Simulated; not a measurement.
Isomers of C4H5F, relaxed with PBE0-D4/def2-TZVP; electronic energies, one conformer each and not always the lowest. Functionals use def2-TZVPP; CBS adds triple-zeta CCSD(T) − MP2 to the MP2 limit of def2-TZVPP and def2-QZVPP.

(1) Order them by energy at frozen-core CCSD(T)/CBS, lowest first. (An estimate is asked.)
A. `C#CCCF`
B. `C=C/C=C\F`
C. `FCC1=CC1`
D. `CC#CCF`
E. `C=C1CC1F`
F. `FC1=CCC1`

(2) How do B3LYP-D4, ωB97M-V, PBE-D4, HF/CBS(def2) place them (kJ/mol, against `C=C/C=C\F`)? (An estimate is asked.)

Answers

(1) B (0.0 kJ/mol), F (32.7 kJ/mol), D (57.9 kJ/mol), A (64.2 kJ/mol), E (97.5 kJ/mol), C (146.2 kJ/mol).

(2) Computed: 
```csv
isomer,B3LYP-D4,ωB97M-V,PBE-D4,HF/CBS(def2)
`FCC1=CC1`,155.2,138.8,140.9,155.6
`C#CCCF`,79.1,66.8,85.8,61.3
`C=C1CC1F`,101.4,86.9,86.7,106.4
`CC#CCF`,64.4,57.3,67.7,51.8
`FC1=CCC1`,48.5,26.2,27.9,49.7
```

B3LYP here is the variant with VWN-RPA as its local correlation; programs differ in this.

Wall times of runs on species here: PBE0-D4/def2-TZVP vibrational analysis (5 runs), 1.8 to 5 min each. They ran on 2 to 4 threads of Arm Neoverse V2 or Intel Xeon Platinum 8259CL (where recorded). Some shared hosts; development build.
